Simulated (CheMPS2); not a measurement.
# NClO (SMILES O=NCl): DMRG/ANO-RCC-MB, part 2 of 2

CheMPS2 1.8.12.

**3. The distorted shape: the energy at DMRG/ANO-RCC-MB**

integrals.py

```python
from pyscf import ao2mo, cc, dft, gto, mcscf, mp, scf
from pyscf.tools import fcidump

mol = gto.M(atom="""
O      2.325071    -2.183235     1.044510
N      1.377041    -2.444455     0.494790
Cl    -1.052130     0.937900    -0.478040
""", basis="ano-rcc-mb", verbose=3, max_memory=2000)
print("basis functions                = %d" % (mol.nao))
mf = scf.RHF(mol)
mf.conv_tol = 1e-10
mf.max_cycle = 200
mf.kernel()
if not mf.converged:
    mf = mf.newton().run(mf.mo_coeff, mf.mo_occ)
print("E(SCF)                         = %.10f" % (mf.e_tot))
# single-reference ladder for comparison
ref = mf
pt = mp.MP2(ref, frozen=7).run()
mycc = cc.CCSD(ref, frozen=7)
mycc.max_cycle = 150
mycc.kernel()
print(f"E(MP2)                         = {pt.e_tot:.10f}")
if mycc.converged:
    print(f"E(CCSD)                        = {mycc.e_tot:.10f}")
    print("CCSD(T) total energy           = %.10f" % (mycc.e_tot + mycc.ccsd_t()))
    print("T1 diagnostic                  = %.4f" % (mycc.get_t1_diagnostic()))
# a few density functionals on the same geometry and basis
ks = dft.RKS(mol, xc="blyp").set(conv_tol=1e-9, verbose=3).run()
if ks.converged:
    print("E(BLYP)                        = %.8f" % (ks.e_tot))
ks = dft.RKS(mol, xc="lda,vwn5").set(conv_tol=1e-9, verbose=3).run()
if ks.converged:
    print("E(SVWN5)                       = %.8f" % (ks.e_tot))
ks = dft.RKS(mol, xc="revpbe").set(conv_tol=1e-9, verbose=3).run()
if ks.converged:
    print("E(revPBE)                      = %.8f" % (ks.e_tot))
# FCIDUMP for the DMRG program
cas = mcscf.CASCI(mf, 12, 18)
h1, ecore = cas.get_h1eff()
fcidump.from_integrals("FCIDUMP", h1, cas.get_h2eff(), 12, 18, nuc=ecore, ms=0)
# FCI check
ci = mcscf.CASCI(mf, 12, (9, 9))
ci.fix_spin_(ss=0)
ci.fcisolver.conv_tol = 1e-10
ci.fcisolver.max_cycle = 200
ci.kernel()
print("exact diagonalisation          = %.10f" % (ci.e_tot))
```

dmrg.input

```
FCIDUMP = FCIDUMP
GROUP = 0
MULTIPLICITY = 1
NELECTRONS = 18
IRREP = 0
EXCITATION = 0
SWEEP_STATES = 25, 50, 100, 100
SWEEP_ENERGY_CONV = 1e-04, 1e-04, 1e-04, 1e-06
SWEEP_MAX_SWEEPS = 4, 3, 4, 6
SWEEP_NOISE_PREFAC = 0.05, 0.05, 0.005, 0.0
SWEEP_DVDSON_RTOL = 3e-04, 3e-04, 3e-04, 3e-05
NOCC = 0
NACT = 12
NVIR = 0
MOLCAS_FIEDLER = TRUE
PRINT_CORR = TRUE
TMP_FOLDER = .
```

Run with:

```
$ python integrals.py && chemps2 --file=dmrg.input
```

Log:

```text
$ python integrals.py
basis functions                = 19
converged SCF energy = -587.92981502374
E(SCF)                         = -587.9298150237
E(RMP2) = -588.283251392516  E_corr = -0.35343636877636
E(SCS-RMP2) = -588.270081352609  E_corr = -0.340266328868705
CCSD not converged
E(CCSD) = -588.117924184855  E_corr = -0.1881091611149234
E(MP2)                         = -588.2832513925
SCF not converged.
SCF energy = -585.410090320036
SCF not converged.
SCF energy = -586.710498499751
SCF not converged.
SCF energy = -585.281366789225
CASCI E = -588.275656462949  E(CI) = -63.0943564815046  S^2 = 0.0000000
exact diagonalisation          = -588.2756564629

$ chemps2 --file=dmrg.input

Running chemps2 version 1.8.12 () with the following options:

   FCIDUMP            = FCIDUMP
   GROUP              = c1
   MULTIPLICITY       = 1
   NELECTRONS         = 18
   IRREP              = A
   EXCITATION         = 0
   SWEEP_STATES       = [ 25 ; 50 ; 100 ; 100 ]
   SWEEP_ENERGY_CONV  = [ 0.0001 ; 0.0001 ; 0.0001 ; 1e-06 ]
   SWEEP_MAX_SWEEPS   = [ 4 ; 3 ; 4 ; 6 ]
   SWEEP_NOISE_PREFAC = [ 0.05 ; 0.05 ; 0.005 ; 0 ]
   SWEEP_DVDSON_RTOL  = [ 0.0003 ; 0.0003 ; 0.0003 ; 3e-05 ]
   NOCC               = [ 0 ]
   NACT               = [ 12 ]
   NVIR               = [ 0 ]
   MOLCAS_2RDM        =
   MOLCAS_3RDM        =
   MOLCAS_F4RDM       =
   MOLCAS_FOCK        =
   MOLCAS_FIEDLER     = TRUE
   MOLCAS_MPS         = FALSE
   MOLCAS_STATE_AVG   = FALSE
   PRINT_CORR         = TRUE
   TMP_FOLDER         = .

CheMPS2::Hamiltonian : Reading FCIDUMP file FCIDUMP
CheMPS2::Hamiltonian : Finished reading FCIDUMP file FCIDUMP
   EdmistonRuedenberg::FiedlerGlobal : Cost function at start = 155.09372419854
   EdmistonRuedenberg::FiedlerGlobal : Cost function at end   = 45.6996270181444
   EdmistonRuedenberg::FiedlerGlobal : Reordering = [ 6, 4, 7, 8, 9, 10, 3, 2, 1, 5, 0, 11 ].

   CheMPS2: a spin-adapted implementation of DMRG for ab initio quantum chemistry

   Stats: nIt(DAVIDSON) = 16
Energy at sites (10, 11) is -585.553051699178
   Stats: nIt(DAVIDSON) = 63
Energy at sites (9, 10) is -586.896343744296
   Stats: nIt(DAVIDSON) = 53
Energy at sites (8, 9) is -587.199323462886
   Stats: nIt(DAVIDSON) = 19
Energy at sites (7, 8) is -587.556722048453
   Stats: nIt(DAVIDSON) = 17
Energy at sites (6, 7) is -587.639464683774
   Stats: nIt(DAVIDSON) = 15
Energy at sites (5, 6) is -588.021444659788
   Stats: nIt(DAVIDSON) = 20
Energy at sites (4, 5) is -588.088390102817
   Stats: nIt(DAVIDSON) = 41
Energy at sites (3, 4) is -588.247044697714
   Stats: nIt(DAVIDSON) = 4
Energy at sites (2, 3) is -588.246842309561
   Stats: nIt(DAVIDSON) = 1
Energy at sites (1, 2) is -588.246842310733
******************************************************************
***  Information on left sweep 0 of instruction 0:
***     Elapsed wall time        = 1.195759 seconds
***     Minimum energy           = -588.247044697714
***     Maximum discarded weight = 0
******************************************************************
   Stats: nIt(DAVIDSON) = 1
Energy at sites (0, 1) is -588.246842310733
   Stats: nIt(DAVIDSON) = 1
Energy at sites (1, 2) is -588.246842310733
   Stats: nIt(DAVIDSON) = 1
Energy at sites (2, 3) is -588.246842310733
   Stats: nIt(DAVIDSON) = 6
Energy at sites (3, 4) is -588.247053594517
   Stats: nIt(DAVIDSON) = 20
Energy at sites (4, 5) is -588.254086985763
   Stats: nIt(DAVIDSON) = 9
Energy at sites (5, 6) is -588.255261757311
   Stats: nIt(DAVIDSON) = 7
Energy at sites (6, 7) is -588.267156331642
   Stats: nIt(DAVIDSON) = 6
Energy at sites (7, 8) is -588.273755087167
   Stats: nIt(DAVIDSON) = 4
Energy at sites (8, 9) is -588.274119005139
   Stats: nIt(DAVIDSON) = 1
Energy at sites (9, 10) is -588.274118997332
******************************************************************
***  Information on right sweep 0 of instruction 0:
***     Elapsed wall time        = 0.367936 seconds
***     Minimum energy           = -588.274119005139
***     Maximum discarded weight = 2.56699218940385e-06
***     Energy difference with respect to previous leftright sweep = 588.274118997332
******************************************************************
[... 10 site updates ...]
******************************************************************
***  Information on left sweep 1 of instruction 0:
***     Elapsed wall time        = 0.159798 seconds
***     Minimum energy           = -588.275514875852
***     Maximum discarded weight = 8.46776202477007e-06
******************************************************************
[... 10 site updates ...]
******************************************************************
***  Information on right sweep 1 of instruction 0:
***     Elapsed wall time        = 0.123042 seconds
***     Minimum energy           = -588.27553029871
***     Maximum discarded weight = 8.26672617220768e-06
***     Energy difference with respect to previous leftright sweep = 0.00139478657240488
******************************************************************
[... 10 site updates ...]
******************************************************************
***  Information on left sweep 2 of instruction 0:
***     Elapsed wall time        = 0.118059 seconds
***     Minimum energy           = -588.27553411281
***     Maximum discarded weight = 7.6182820690465e-06
******************************************************************
[... 10 site updates ...]
******************************************************************
***  Information on right sweep 2 of instruction 0:
***     Elapsed wall time        = 0.117448 seconds
***     Minimum energy           = -588.275534122151
***     Maximum discarded weight = 7.49883420779065e-06
***     Energy difference with respect to previous leftright sweep = 1.55851921590511e-07
******************************************************************
***  Information on completed instruction 0:
***     The reduced virtual dimension DSU(2)               = 25
***     The total number of reduced MPS variables          = 2032
***     Minimum energy encountered during all instructions = -588.275534122151
***     Minimum energy encountered during the last sweep   = -588.275534122151
***     Maximum discarded weight during the last sweep     = 7.49883420779065e-06
******************************************************************
[... 10 site updates ...]
******************************************************************
***  Information on left sweep 0 of instruction 1:
***     Elapsed wall time        = 0.153983 seconds
***     Minimum energy           = -588.275553588932
***     Maximum discarded weight = 1.11792390565942e-08
******************************************************************
[... 10 site updates ...]
******************************************************************
***  Information on right sweep 0 of instruction 1:
***     Elapsed wall time        = 0.145873 seconds
***     Minimum energy           = -588.275556449419
***     Maximum discarded weight = 8.46272047366248e-08
***     Energy difference with respect to previous leftright sweep = 4.24138598873469e-05
******************************************************************
***  Information on completed instruction 1:
***     The reduced virtual dimension DSU(2)               = 50
***     The total number of reduced MPS variables          = 5954
***     Minimum energy encountered during all instructions = -588.275556449419
***     Minimum energy encountered during the last sweep   = -588.275556449419
***     Maximum discarded weight during the last sweep     = 8.46272047366248e-08
******************************************************************
[... 10 site updates ...]
******************************************************************
***  Information on left sweep 0 of instruction 2:
***     Elapsed wall time        = 0.167356 seconds
***     Minimum energy           = -588.275557841217
***     Maximum discarded weight = 4.8797717058401e-11
******************************************************************
[... 10 site updates ...]
******************************************************************
***  Information on right sweep 0 of instruction 2:
***     Elapsed wall time        = 0.152097 seconds
***     Minimum energy           = -588.275557886107
***     Maximum discarded weight = 1.99082169801794e-10
***     Energy difference with respect to previous leftright sweep = 1.53173391481687e-06
******************************************************************
***  Information on completed instruction 2:
***     The reduced virtual dimension DSU(2)               = 100
***     The total number of reduced MPS variables          = 17681
***     Minimum energy encountered during all instructions = -588.275557886107
***     Minimum energy encountered during the last sweep   = -588.275557886107
***     Maximum discarded weight during the last sweep     = 1.99082169801794e-10
******************************************************************
[... 10 site updates ...]
******************************************************************
***  Information on left sweep 0 of instruction 3:
***     Elapsed wall time        = 1.088333 seconds
***     Minimum energy           = -588.275698024366
***     Maximum discarded weight = 7.65604608131908e-10
******************************************************************
[... 10 site updates ...]
******************************************************************
***  Information on right sweep 0 of instruction 3:
***     Elapsed wall time        = 0.345424 seconds
***     Minimum energy           = -588.275704535173
***     Maximum discarded weight = 3.80497354436638e-09
***     Energy difference with respect to previous leftright sweep = 0.000146643271477842
******************************************************************
[... 10 site updates ...]
******************************************************************
***  Information on left sweep 1 of instruction 3:
***     Elapsed wall time        = 0.225289 seconds
***     Minimum energy           = -588.275704544169
***     Maximum discarded weight = 3.74028108970683e-09
******************************************************************
[... 10 site updates ...]
******************************************************************
***  Information on right sweep 1 of instruction 3:
***     Elapsed wall time        = 0.220725 seconds
***     Minimum energy           = -588.275704544622
***     Maximum discarded weight = 3.64364977349375e-09
***     Energy difference with respect to previous leftright sweep = 3.36092398356413e-09
******************************************************************
***  Information on completed instruction 3:
***     The reduced virtual dimension DSU(2)               = 100
***     The total number of reduced MPS variables          = 17786
***     Minimum energy encountered during all instructions = -588.275704544622
***     Minimum energy encountered during the last sweep   = -588.275704544622
***     Maximum discarded weight during the last sweep     = 3.64364977349375e-09
******************************************************************
********************************************
***  2-RDM and Correlations calculation  ***
********************************************
   N(N-1)                     = 306
   Double trace of DMRG 2-RDM = 306
   Econst + 0.5 * trace(2DM-A * Ham) = -588.275704531982
   NOON of irrep A = [ 1.99999932033882 , 1.99999248944909 , 1.99811579875775 , 1.98887368824703 , 1.97660583487578 , 1.96315253412635 , 1.93909890764444 , 1.7563016324896 , 1.24597030763793 , 0.793222782511115 , 0.313277188323992 , 0.0253895155980948 ].
   Single-orbital entropies (Hamiltonian index order is used!) = [ 0.0499993788056993 , 0.0459941094337252 , 0.232371835580429 , 0.171417014278399 , 0.00388858442891082 , 0.100870566271826 , 0.39180091408175 , 1.29747607387886 , 1.02935225906321 , 1.10601590809457 , 1.36151521578165 , 0.127851774507477 ].
   Idistance(0) = 4.46885148738362
   Idistance(1) = 10.2200640870487
   Idistance(2) = 29.9997569413842
***************************************************
***  Timing information 2-RDM and Correlations  ***
***************************************************
***     Elapsed wall time        = 0.149012 seconds
***************************************************
--------------------------------------------------------
Spin correlation function = 4 * ( < S_i^z S_j^z > - < S_i^z > * < S_j^z > )
Hamiltonian index order is used!

   Columns 1 to 8

    0.006251   -0.000170   -0.001892   -0.001157   -0.000011   -0.001090    0.000010    0.000115
   -0.000170    0.003540   -0.000183   -0.000097   -0.000007   -0.001362   -0.000110   -0.000675
   -0.001892   -0.000183    0.028498   -0.005340   -0.000023   -0.000118    0.000448    0.002518
[... 8 lines of this table left out ...]
   -0.003452   -0.000429    0.001154    0.000832   -0.000055   -0.010594   -0.000167   -0.001119

   Columns 9 to 12

    0.000139    0.000796    0.000462   -0.003452
   -0.000230    0.000003   -0.000278   -0.000429
   -0.007272   -0.017849    0.000061    0.001154
[... 8 lines of this table left out ...]
   -0.000625   -0.001915   -0.001357    0.017728

--------------------------------------------------------
Spin-flip correlation function = < S_i^+ S_j^- > + < S_i^- S_j^+ >
Hamiltonian index order is used!

   Columns 1 to 8

    0.006251   -0.000170   -0.001892   -0.001157   -0.000011   -0.001090    0.000010    0.000115
   -0.000170    0.003540   -0.000183   -0.000097   -0.000007   -0.001362   -0.000110   -0.000675
   -0.001892   -0.000183    0.028498   -0.005340   -0.000023   -0.000118    0.000448    0.002518
[... 8 lines of this table left out ...]
   -0.003452   -0.000429    0.001154    0.000832   -0.000055   -0.010594   -0.000167   -0.001119

   Columns 9 to 12

    0.000139    0.000796    0.000462   -0.003452
   -0.000230    0.000003   -0.000278   -0.000429
   -0.007272   -0.017849    0.000061    0.001154
[... 8 lines of this table left out ...]
   -0.000625   -0.001915   -0.001357    0.017728

--------------------------------------------------------
Density correlation function = < n_i n_j > - < n_i > * < n_j >
Hamiltonian index order is used!

   Columns 1 to 8

    0.010073    0.000146    0.003119    0.002146    0.000016    0.001058    0.000000   -0.000276
    0.000146    0.015188    0.000204    0.000306    0.000008    0.001371   -0.000003   -0.000413
    0.003119    0.000204    0.090285    0.017896    0.000112    0.006287    0.001137    0.003251
[... 8 lines of this table left out ...]
   -0.010385   -0.003573   -0.010757   -0.008102   -0.000138   -0.018121    0.000001    0.000842

   Columns 9 to 12

   -0.000500   -0.003291   -0.002105   -0.010385
   -0.001330   -0.008765   -0.003141   -0.003573
   -0.017912   -0.071080   -0.022540   -0.010757
[... 8 lines of this table left out ...]
    0.001328    0.008873    0.006613    0.033419

--------------------------------------------------------
Singlet diradical correlation function = < d_i,up d_j,down > + < d_i,down d_j,up > - < d_i,up > * < d_j,down > - < d_i,down > * < d_j,up >
Hamiltonian index order is used!

   Columns 1 to 8

   -0.000020    0.000171    0.002357    0.001591    0.000014    0.001092   -0.000005    0.000061
    0.000171   -0.000006    0.000335    0.000285    0.000008    0.001354    0.000054    0.000487
    0.002357    0.000335   -0.000406    0.010890    0.000066    0.002857   -0.000167    0.000340
[... 8 lines of this table left out ...]
    0.004165    0.001186    0.003741    0.002877    0.000073    0.010551    0.000083    0.001135

   Columns 9 to 12

   -0.000150    0.000274   -0.000274    0.004165
    0.000053    0.000037    0.000211    0.001186
    0.003464    0.014793   -0.001434    0.003741
[... 8 lines of this table left out ...]
    0.000218    0.003073    0.000591   -0.000157

--------------------------------------------------------
Two-orbital mutual information = 0.5 * ( s1(i) + s1(j) - s2(i,j) ) * ( 1 - delta(i,j) )
Hamiltonian index order is used!

   Columns 1 to 8

    0           0.000920    0.004311    0.002605    0.000046    0.005513    0.000000    0.000030
    0.000920    0           0.002906    0.001119    0.000018    0.005673    0.000034    0.000293
    0.004311    0.002906    0           0.027790    0.000098    0.008014    0.000102    0.001281
[... 8 lines of this table left out ...]
    0.018967    0.005581    0.012242    0.008726    0.000142    0.038730    0.000014    0.000256

   Columns 9 to 12

    0.000065    0.001289    0.000441    0.018967
    0.000755    0.008055    0.001616    0.005581
    0.012057    0.073637    0.005270    0.012242
[... 8 lines of this table left out ...]
    0.000134    0.002682    0.001270    0

--------------------------------------------------------
```

Run time: 20 s. Hardware: 1 thread of Intel Xeon 6975P-C (Granite Rapids), shared host; peak memory 0.18 GiB.

**4. What came out**

The summary covers parts 1 to 2.

Level: DMRG/ANO-RCC-MB, 7 core orbitals frozen.

| quantity | value |
| --- | --- |
| run 1, DMRG/ANO-RCC-MB: total energy | -588.27906 Eh |
| run 1, DMRG/ANO-RCC-MB: T1 diagnostic of the CCSD step | 0.019 |
| distorted shape: total energy | -588.27570 Eh |
| energy change with the N2–Cl3 bond stretched from 1.944 to 4.276 Å | 0.091 eV |

With the N2–Cl3 bond stretched from 1.944 to 4.276 Å the energy rises by 0.09 eV (8.8 kJ/mol). The first shape isn't relaxed at this level, so the change isn't measured from a minimum. The minimal basis adds a large error of its own. The basis (run 1, DMRG/ANO-RCC-MB) was made for a relativistic Hamiltonian, but the run is non-relativistic. The basis (distorted shape) was made for a relativistic Hamiltonian, but the run is non-relativistic.
